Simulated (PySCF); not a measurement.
**C5H7F: core binding energies at several levels of theory**

How much do the core binding energies of C5H7F (`C#C[C@@H](C)CF`) depend on the level of theory, and what does each level cost?

The runs use PySCF 2.14.0, with density-fitted response routines of our own; the level of theory stands in each step. All values are computed, except where a source is named. Atoms are numbered from 0 throughout.

## (1) The starting structure

13 atoms, charge 0, multiplicity 1; geometry from: GFN2-xTB. The atoms were then displaced at random by about 0.01 Å, so the start is not that level's minimum.

Bonds of the start (Å): C0–C1 1.23, C1–C2 1.47, C2–C3 1.50, C2–C4 1.52, C4–F5 1.37, C0–H6 1.03, C2–H7 1.09, C3–H8 1.08, C3–H9 1.10, C3–H10 1.12, C4–H11 1.11, C4–H12 1.09.

## (2) Geometry optimisation at PBE0-D3(BJ)/def2-SVP

The job: settings as JSON, then the geometry in Å.

```
{"job": {"xc": "PBE0", "basis": "def2-SVP", "d3": "d3bj", "grid": 1, "shake": 0.01, "kind": "geom"}, "charge": 0, "multiplicity": 1}
C      2.397670    -0.693750     0.471450
C      1.280280    -0.423790     0.043040
C     -0.070940    -0.125840    -0.448020
C     -1.065510    -0.914530     0.342040
C     -0.303020     1.377160    -0.337600
F     -1.488060     1.722210    -0.941300
H      3.346140    -0.896670     0.826160
H     -0.094150    -0.393440    -1.504650
H     -0.942250    -1.979060     0.233860
H     -1.035400    -0.688210     1.416790
H     -2.103310    -0.664460    -0.000480
H     -0.376090     1.697870     0.725840
H      0.460450     1.965630    -0.837450
```

Started as:

```console
> OMP_NUM_THREADS=1 python probes_run.py task.json out
```

The driver reads the jobs from task.json and runs them one after another.

The program printed:

```text
step   0  E = -293.96144488  max force = 0.063191
step   1  E = -293.96560888  max force = 0.009055
step   2  E = -293.96616772  max force = 0.005719
step   3  E = -293.96662167  max force = 0.004217
step   4  E = -293.96670609  max force = 0.001754
step   5  E = -293.96672230  max force = 0.000561
step   6  E = -293.96672458  max force = 0.000310
optimisation converged
```

It took 36 s on 1 thread of Arm Neoverse V1, shared host; peak memory 0.5 GiB.

Along the way:

| step | energy from step 0 (eV) | largest force component (eV/Å) |
| --- | --- | --- |
| 0 | 0.0000 | 3.2494 |
| 1 | -0.1133 | 0.4656 |
| 2 | -0.1285 | 0.2941 |
| 3 | -0.1409 | 0.2168 |
| 4 | -0.1432 | 0.0902 |
| 5 | -0.1436 | 0.0288 |
| 6 | -0.1437 | 0.0159 |

Close pairs (by a distance rule), those that changed most:

| bond | before (Å) | after (Å) | change (Å) |
| --- | --- | --- | --- |
| C0–H6 | 1.033 | 1.074 | +0.042 |
| C2–C3 | 1.495 | 1.529 | +0.034 |
| C3–H10 | 1.121 | 1.099 | -0.022 |
| C3–H8 | 1.077 | 1.099 | +0.022 |
| C4–H12 | 1.086 | 1.102 | +0.016 |
| C0–C1 | 1.227 | 1.211 | -0.016 |
| C2–H7 | 1.090 | 1.105 | +0.015 |
| C4–H11 | 1.113 | 1.104 | -0.009 |

The next job starts from the end point, and lists it.

| at the end point | value |
| --- | --- |
| point group (found at 0.08 Å tolerance) | C1 |
| rotational constants (GHz, main isotopes) | 6.859, 2.195, 1.764 |
| dipole moment (D) | 1.07 |

## (3) Core holes by ΔSCF: SCAN, X2C

The job: settings as JSON, then the geometry in Å.

```
{"job": {"kind": "xps"}, "charge": 0, "multiplicity": 1}
C      2.436521    -0.536701     0.481755
C      1.314635    -0.360305     0.061208
C     -0.046363    -0.132659    -0.417781
C     -1.077333    -0.960590     0.349732
C     -0.366505     1.358602    -0.356045
F     -1.612567     1.585272    -0.882186
H      3.433516    -0.699229     0.847991
H     -0.083914    -0.421958    -1.483967
H     -0.882227    -2.035796     0.235065
H     -1.046283    -0.719254     1.423150
H     -2.084689    -0.740411    -0.029696
H     -0.352748     1.708064     0.690864
H      0.374819     1.937448    -0.930886
```

Level: delta-SCF UKS SCAN, pcX-2 on the ionised atom, pcseg-1 elsewhere, spin-free X2C.

The program printed:

```text
ground state, core basis on atom 0 (C), 150 functions
  cycle   1  E = -294.43314341  |g| = 5.68e-01
  cycle   2  E = -294.39264307  |g| = 7.45e-01
  cycle   3  E = -294.50321475  |g| = 1.18e-01
  cycle   4  E = -294.50556818  |g| = 3.34e-02
  cycle   5  E = -294.50579855  |g| = 8.64e-03
  cycle   6  E = -294.50580239  |g| = 7.70e-03
  cycle   7  E = -294.50581519  |g| = 2.10e-03
  cycle   8  E = -294.50581767  |g| = 3.44e-04
  E(ground) = -294.51285450 Eh
hole in C 1s of atom 0
  cycle   1  E = -283.25908216  |g| = 1.50e+00
  cycle   2  E = -281.09227269  |g| = 2.43e+00
  cycle   3  E = -283.62270890  |g| = 6.82e-01
  cycle   4  E = -283.73593367  |g| = 4.93e-01
  cycle   5  E = -283.80094294  |g| = 2.61e-01
  cycle   6  E = -283.83271743  |g| = 4.00e-02
  cycle   7  E = -283.83380458  |g| = 1.47e-02
  cycle   8  E = -283.83409821  |g| = 1.18e-02
  cycle   9  E = -283.83428311  |g| = 6.90e-03
  cycle  10  E = -283.83441681  |g| = 4.25e-03
  cycle  11  E = -283.83443641  |g| = 1.75e-03
  cycle  12  E = -283.83443797  |g| = 7.29e-04
  cycle  13  E = -283.83443834  |g| = 2.42e-04
  E(ion) = -283.84056092 Eh   <S^2> = 0.8325   hole on atom = 1.000   binding energy = 290.408 eV
ground state, core basis on atom 1 (C), 150 functions
  cycle   1  E = -294.50593260  |g| = 6.55e-02
  cycle   2  E = -294.50394923  |g| = 9.36e-02
  cycle   3  E = -294.50566012  |g| = 4.73e-02
  cycle   4  E = -294.50622995  |g| = 7.98e-03
  cycle   5  E = -294.50624438  |g| = 1.20e-03
  cycle   6  E = -294.50624475  |g| = 2.85e-04
  E(ground) = -294.51356002 Eh
hole in C 1s of atom 1
  cycle   1  E = -283.25074270  |g| = 1.51e+00
  cycle   2  E = -282.15764053  |g| = 2.04e+00
  cycle   3  E = -283.51203286  |g| = 8.28e-01
  cycle   4  E = -283.74521444  |g| = 3.55e-01
  cycle   5  E = -283.80708913  |g| = 1.31e-01
  cycle   6  E = -283.81695301  |g| = 3.52e-02
  cycle   7  E = -283.81771753  |g| = 1.89e-02
  cycle   8  E = -283.81809578  |g| = 1.15e-02
  cycle   9  E = -283.81839406  |g| = 7.08e-03
  cycle  10  E = -283.81856351  |g| = 3.35e-03
  cycle  11  E = -283.81858841  |g| = 1.63e-03
  cycle  12  E = -283.81859185  |g| = 7.85e-04
  cycle  13  E = -283.81859179  |g| = 2.84e-04
  E(ion) = -283.82464722 Eh   <S^2> = 0.8655   hole on atom = 1.000   binding energy = 290.860 eV
ground state, core basis on atom 2 (C), 150 functions
  cycle   1  E = -294.50322264  |g| = 6.05e-02
  cycle   2  E = -294.50253001  |g| = 5.63e-02
  cycle   3  E = -294.50247705  |g| = 5.78e-02
  cycle   4  E = -294.50335272  |g| = 8.93e-03
  cycle   5  E = -294.50337216  |g| = 6.06e-04
  cycle   6  E = -294.50337296  |g| = 1.60e-04
  E(ground) = -294.50979085 Eh
hole in C 1s of atom 2
  cycle   1  E = -283.21474427  |g| = 1.52e+00
  cycle   2  E = -282.14379451  |g| = 2.07e+00
  cycle   3  E = -283.54850939  |g| = 6.86e-01
  cycle   4  E = -283.63351748  |g| = 5.23e-01
  cycle   5  E = -283.77635508  |g| = 9.88e-02
  cycle   6  E = -283.77981621  |g| = 4.76e-02
  cycle   7  E = -283.78054788  |g| = 1.30e-02
  cycle   8  E = -283.78063325  |g| = 5.28e-03
  cycle   9  E = -283.78066410  |g| = 2.42e-03
  cycle  10  E = -283.78068227  |g| = 1.74e-03
  cycle  11  E = -283.78069322  |g| = 1.19e-03
  cycle  12  E = -283.78070009  |g| = 7.72e-04
  cycle  13  E = -283.78070371  |g| = 4.27e-04
  E(ion) = -283.78650115 Eh   <S^2> = 0.7737   hole on atom = 1.000   binding energy = 291.796 eV
ground state, core basis on atom 3 (C), 150 functions
  cycle   1  E = -294.50105515  |g| = 5.73e-02
  cycle   2  E = -294.50101577  |g| = 2.01e-02
  cycle   3  E = -294.50098865  |g| = 2.25e-02
  cycle   4  E = -294.50109002  |g| = 9.51e-03
  cycle   5  E = -294.50111443  |g| = 5.78e-04
  cycle   6  E = -294.50111504  |g| = 1.46e-04
  E(ground) = -294.50757431 Eh
hole in C 1s of atom 3
  cycle   1  E = -283.25302110  |g| = 1.50e+00
  cycle   2  E = -282.53740596  |g| = 1.83e+00
  cycle   3  E = -283.70585927  |g| = 4.70e-01
  cycle   4  E = -283.66471176  |g| = 5.17e-01
  cycle   5  E = -283.81049145  |g| = 7.85e-02
  cycle   6  E = -283.81328648  |g| = 2.41e-02
  cycle   7  E = -283.81357583  |g| = 6.15e-03
  cycle   8  E = -283.81359625  |g| = 3.27e-03
  cycle   9  E = -283.81360213  |g| = 1.27e-03
  cycle  10  E = -283.81360440  |g| = 9.34e-04
  cycle  11  E = -283.81360585  |g| = 5.18e-04
  cycle  12  E = -283.81360634  |g| = 2.85e-04
  E(ion) = -283.81912441 Eh   <S^2> = 0.7685   hole on atom = 1.000   binding energy = 290.848 eV
ground state, core basis on atom 4 (C), 150 functions
  cycle   1  E = -294.50551167  |g| = 5.78e-02
  cycle   2  E = -294.50547975  |g| = 2.16e-02
  cycle   3  E = -294.50541359  |g| = 2.72e-02
  cycle   4  E = -294.50555938  |g| = 1.02e-02
  cycle   5  E = -294.50558600  |g| = 1.27e-03
  cycle   6  E = -294.50558675  |g| = 4.54e-04
  E(ground) = -294.51139722 Eh
hole in C 1s of atom 4
  cycle   1  E = -283.17850408  |g| = 1.50e+00
  cycle   2  E = -279.88402145  |g| = 2.66e+00
  cycle   3  E = -283.07228407  |g| = 1.20e+00
  cycle   4  E = -283.65983229  |g| = 4.41e-01
  cycle   5  E = -283.70934092  |g| = 2.38e-01
  cycle   6  E = -283.72246586  |g| = 1.37e-01
  cycle   7  E = -283.73137268  |g| = 3.80e-02
  cycle   8  E = -283.73208907  |g| = 1.07e-02
  cycle   9  E = -283.73215570  |g| = 3.25e-03
  cycle  10  E = -283.73216246  |g| = 1.71e-03
  cycle  11  E = -283.73216551  |g| = 6.72e-04
  cycle  12  E = -283.73216683  |g| = 3.52e-04
  E(ion) = -283.73817111 Eh   <S^2> = 0.7724   hole on atom = 1.000   binding energy = 293.154 eV
ground state, core basis on atom 5 (F), 150 functions
  cycle   1  E = -294.54634721  |g| = 1.16e-01
  cycle   2  E = -294.54611453  |g| = 5.00e-02
  cycle   3  E = -294.54591466  |g| = 6.03e-02
  cycle   4  E = -294.54644543  |g| = 1.40e-02
  cycle   5  E = -294.54649443  |g| = 2.24e-03
  cycle   6  E = -294.54649549  |g| = 2.01e-04
  E(ground) = -294.55527145 Eh
hole in F 1s of atom 5
  cycle   1  E = -268.20048524  |g| = 2.58e+00
  cycle   2  E = -266.69192929  |g| = 2.57e+00
  cycle   3  E = -268.26561160  |g| = 1.19e+00
  cycle   4  E = -269.00131434  |g| = 4.33e-01
  cycle   5  E = -268.95393145  |g| = 4.98e-01
  cycle   6  E = -269.08569451  |g| = 9.77e-02
  cycle   7  E = -269.09001876  |g| = 2.01e-02
  cycle   8  E = -269.09021235  |g| = 5.75e-03
  cycle   9  E = -269.09022830  |g| = 1.39e-03
  cycle  10  E = -269.09022858  |g| = 8.51e-04
  cycle  11  E = -269.09022945  |g| = 2.22e-04
  E(ion) = -269.10442640 Eh   <S^2> = 0.7570   hole on atom = 1.000   binding energy = 692.553 eV
```

It took 49 s on 1 thread of Arm Neoverse V1, shared host; peak memory 0.53 GiB.

The holes in one table. −ε is the ground-state orbital energy:

| hole | stands for | environment | ΔSCF (eV) | −ε (eV) | ⟨S²⟩ |
| --- | --- | --- | --- | --- | --- |
| C1s on C0 | C0 | terminal alkyne carbon | 290.41 | 273.7 | 0.832 |
| C1s on C1 | C1 | alkyne carbon | 290.86 (doubtful) | 273.9 | 0.865 |
| C1s on C2 | C2 | propargylic sp3 CH | 291.80 | 274.8 | 0.774 |
| C1s on C3 | C3 | methyl carbon | 290.85 | 273.7 | 0.769 |
| C1s on C4 | C4 | sp3 CH2 bonded to F | 293.15 | 275.9 | 0.772 |
| F1s on F5 | F5 | fluorine on an sp3 carbon | 692.55 | 666.5 | 0.757 |

Doubtful: the ion did not converge, its hole moved, or its ⟨S²⟩ is well above 0.75.

## (4) Core holes by ΔSCF: B3LYP, X2C

Same as in step 3 but for these lines:

```diff
@@ -1,2 +1,2 @@
-{"job": {"kind": "xps"}, "charge": 0, "multiplicity": 1}
+{"job": {"kind": "xps", "xc": "B3LYP"}, "charge": 0, "multiplicity": 1}
 C      2.436521    -0.536701     0.481755
```

With the program's defaults for keys left out, this is: delta-SCF UKS B3LYP, pcX-2 on the ionised atom, pcseg-1 elsewhere, spin-free X2C.

The program printed:

```text
ground state, core basis on atom 0 (C), 150 functions
  cycle   1  E = -294.58468466  |g| = 5.29e-01
  cycle   2  E = -294.55450721  |g| = 6.86e-01
  cycle   3  E = -294.64066127  |g| = 1.13e-01
  cycle   4  E = -294.64263482  |g| = 5.98e-02
  cycle   5  E = -294.64343682  |g| = 2.16e-02
  cycle   6  E = -294.64354131  |g| = 3.06e-03
  cycle   7  E = -294.64354294  |g| = 8.44e-04
  cycle   8  E = -294.64354336  |g| = 1.06e-04
  E(ground) = -294.64347352 Eh
hole in C 1s of atom 0
  cycle   1  E = -283.39918536  |g| = 1.51e+00
  cycle   2  E = -282.46655334  |g| = 1.93e+00
  cycle   3  E = -283.82457760  |g| = 5.44e-01
  cycle   4  E = -283.92222389  |g| = 2.88e-01
  cycle   5  E = -283.96083068  |g| = 7.59e-02
  cycle   6  E = -283.96356539  |g| = 2.62e-02
  cycle   7  E = -283.96387503  |g| = 5.11e-03
  cycle   8  E = -283.96392125  |g| = 3.86e-03
  cycle   9  E = -283.96394483  |g| = 2.01e-03
  cycle  10  E = -283.96395561  |g| = 9.93e-04
  cycle  11  E = -283.96395681  |g| = 2.87e-04
  E(ion) = -283.96384780 Eh   <S^2> = 0.7793   hole on atom = 1.000   binding energy = 290.607 eV
ground state, core basis on atom 1 (C), 150 functions
  cycle   1  E = -294.64391589  |g| = 4.58e-02
  cycle   2  E = -294.64349503  |g| = 4.67e-02
  cycle   3  E = -294.64377245  |g| = 3.22e-02
  cycle   4  E = -294.64402548  |g| = 4.29e-03
  cycle   5  E = -294.64403168  |g| = 3.06e-04
  E(ground) = -294.64393947 Eh
hole in C 1s of atom 1
  cycle   1  E = -283.39201085  |g| = 1.52e+00
  cycle   2  E = -282.46543795  |g| = 1.98e+00
  cycle   3  E = -283.71268779  |g| = 7.30e-01
  cycle   4  E = -283.90439503  |g| = 2.84e-01
  cycle   5  E = -283.94566169  |g| = 6.65e-02
  cycle   6  E = -283.94802468  |g| = 1.48e-02
  cycle   7  E = -283.94820262  |g| = 5.24e-03
  cycle   8  E = -283.94827093  |g| = 3.29e-03
  cycle   9  E = -283.94831064  |g| = 2.09e-03
  cycle  10  E = -283.94831745  |g| = 6.36e-04
  cycle  11  E = -283.94831806  |g| = 3.25e-04
  E(ion) = -283.94818327 Eh   <S^2> = 0.7866   hole on atom = 1.000   binding energy = 291.046 eV
ground state, core basis on atom 2 (C), 150 functions
  cycle   1  E = -294.64033903  |g| = 4.31e-02
  cycle   2  E = -294.64031808  |g| = 1.87e-02
  cycle   3  E = -294.64035441  |g| = 1.39e-02
  cycle   4  E = -294.64039667  |g| = 1.71e-03
  cycle   5  E = -294.64039773  |g| = 1.53e-04
  E(ground) = -294.64027216 Eh
hole in C 1s of atom 2
  cycle   1  E = -283.35827220  |g| = 1.52e+00
  cycle   2  E = -282.56886523  |g| = 1.92e+00
  cycle   3  E = -283.78303137  |g| = 5.31e-01
  cycle   4  E = -283.82378980  |g| = 4.28e-01
  cycle   5  E = -283.91442483  |g| = 5.90e-02
  cycle   6  E = -283.91577675  |g| = 2.39e-02
  cycle   7  E = -283.91596611  |g| = 5.55e-03
  cycle   8  E = -283.91598043  |g| = 1.34e-03
  cycle   9  E = -283.91598175  |g| = 4.91e-04
  E(ion) = -283.91585259 Eh   <S^2> = 0.7595   hole on atom = 1.000   binding energy = 291.826 eV
ground state, core basis on atom 3 (C), 150 functions
  cycle   1  E = -294.63908838  |g| = 4.36e-02
  cycle   2  E = -294.63904781  |g| = 2.16e-02
  cycle   3  E = -294.63905814  |g| = 2.01e-02
  cycle   4  E = -294.63913738  |g| = 7.92e-03
  cycle   5  E = -294.63915330  |g| = 5.62e-04
  cycle   6  E = -294.63915374  |g| = 1.32e-04
  E(ground) = -294.63914458 Eh
hole in C 1s of atom 3
  cycle   1  E = -283.39483006  |g| = 1.51e+00
  cycle   2  E = -282.87258536  |g| = 1.73e+00
  cycle   3  E = -283.89214057  |g| = 3.44e-01
  cycle   4  E = -283.88456585  |g| = 3.47e-01
  cycle   5  E = -283.94608808  |g| = 4.46e-02
  cycle   6  E = -283.94702700  |g| = 1.20e-02
  cycle   7  E = -283.94710441  |g| = 2.49e-03
  cycle   8  E = -283.94710800  |g| = 1.38e-03
  cycle   9  E = -283.94710924  |g| = 5.80e-04
  cycle  10  E = -283.94711000  |g| = 3.16e-04
  E(ion) = -283.94709521 Eh   <S^2> = 0.7600   hole on atom = 1.000   binding energy = 290.945 eV
ground state, core basis on atom 4 (C), 150 functions
  cycle   1  E = -294.64283348  |g| = 4.64e-02
  cycle   2  E = -294.64273143  |g| = 3.42e-02
  cycle   3  E = -294.64287920  |g| = 1.90e-02
  cycle   4  E = -294.64293523  |g| = 6.43e-03
  cycle   5  E = -294.64294513  |g| = 1.24e-03
  cycle   6  E = -294.64294559  |g| = 1.50e-04
  E(ground) = -294.64275854 Eh
hole in C 1s of atom 4
  cycle   1  E = -283.31905537  |g| = 1.51e+00
  cycle   2  E = -280.26999559  |g| = 2.60e+00
  cycle   3  E = -283.49446832  |g| = 8.93e-01
  cycle   4  E = -283.80930409  |g| = 3.95e-01
  cycle   5  E = -283.85712628  |g| = 1.50e-01
  cycle   6  E = -283.86192089  |g| = 9.60e-02
  cycle   7  E = -283.86625196  |g| = 2.36e-02
  cycle   8  E = -283.86651683  |g| = 5.16e-03
  cycle   9  E = -283.86653270  |g| = 1.56e-03
  cycle  10  E = -283.86653337  |g| = 6.58e-04
  cycle  11  E = -283.86653389  |g| = 2.12e-04
  E(ion) = -283.86640014 Eh   <S^2> = 0.7614   hole on atom = 1.000   binding energy = 293.240 eV
ground state, core basis on atom 5 (F), 150 functions
  cycle   1  E = -294.68997470  |g| = 8.30e-02
  cycle   2  E = -294.68977214  |g| = 5.03e-02
  cycle   3  E = -294.68992236  |g| = 3.83e-02
  cycle   4  E = -294.69012337  |g| = 8.94e-04
  cycle   5  E = -294.69012374  |g| = 7.31e-04
  cycle   6  E = -294.69012432  |g| = 1.17e-04
  E(ground) = -294.69029195 Eh
hole in F 1s of atom 5
  cycle   1  E = -268.35477906  |g| = 2.60e+00
  cycle   2  E = -267.43698209  |g| = 2.48e+00
  cycle   3  E = -268.89151685  |g| = 8.07e-01
  cycle   4  E = -269.17622944  |g| = 3.84e-01
  cycle   5  E = -269.20888444  |g| = 2.85e-01
  cycle   6  E = -269.24941162  |g| = 5.88e-02
  cycle   7  E = -269.25091695  |g| = 8.12e-03
  cycle   8  E = -269.25094812  |g| = 2.60e-03
  cycle   9  E = -269.25095118  |g| = 5.14e-04
  cycle  10  E = -269.25095120  |g| = 1.91e-04
  E(ion) = -269.25118194 Eh   <S^2> = 0.7548   hole on atom = 1.000   binding energy = 692.233 eV
```

It took 50 s on 1 thread of Arm Neoverse V1, shared host; peak memory 0.61 GiB.

The holes in one table. −ε is the ground-state orbital energy:

| hole | stands for | environment | ΔSCF (eV) | −ε (eV) | ⟨S²⟩ |
| --- | --- | --- | --- | --- | --- |
| C1s on C0 | C0 | terminal alkyne carbon | 290.61 | 277.1 | 0.779 |
| C1s on C1 | C1 | alkyne carbon | 291.05 | 277.3 | 0.787 |
| C1s on C2 | C2 | propargylic sp3 CH | 291.83 | 278.1 | 0.760 |
| C1s on C3 | C3 | methyl carbon | 290.95 | 277.1 | 0.760 |
| C1s on C4 | C4 | sp3 CH2 bonded to F | 293.24 | 279.2 | 0.761 |
| F1s on F5 | F5 | fluorine on an sp3 carbon | 692.23 | 671.9 | 0.755 |

(Continued in part 2 of 4.)
